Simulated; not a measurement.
A made-up structure of C3H2F, doublet:

C1  (-0.585, 0.951, -0.044)
C2  (0.133, -0.216, 0.010)
C3  (0.767, -1.247, 0.058)
F4  (1.434, -2.330, 0.109)
H5  (0.967, -1.458, 1.078)
H6  (-0.860, 1.473, 0.863)
(Å)

It is relaxed with PBE-D4/def2-SVP and then PBE0-D4/def2-TZVP. Atoms count as bonded within 1.22 times the sum of their covalent radii (H–H: 0.88 Å). The end point is not checked to be a true minimum.

Question: Does its bonding change? (A judgement: the text doesn't fix the answer.)

Answer: The calculation gives: No: no bond forms or breaks.

Where it ends: The first stage lowers the energy by 5.20 eV in 11 steps. It ends as C₃H₂F ([CH][C][CH][F]):
C1  (-0.503, 0.826, 0.245)
C2  (0.143, -0.202, 0.342)
C3  (0.867, -1.349, 0.487)
F4  (1.199, -2.070, -0.583)
H5  (1.217, -1.755, 1.426)
H6  (-1.067, 1.724, 0.157)
(Å)

Labels in which every atom is bracketed show which atoms are joined, not bond orders.

For scale, one of the runs: PBE0-D4/def2-TZVP relaxation, 136 basis functions, launched by `dft run in.yaml --threads 2 --pin off --events-out ev --progress --plain --max-ram 4352MiB`. The run took about 27 s on 2 CPU threads of an Arm Neoverse V2 (shared host).
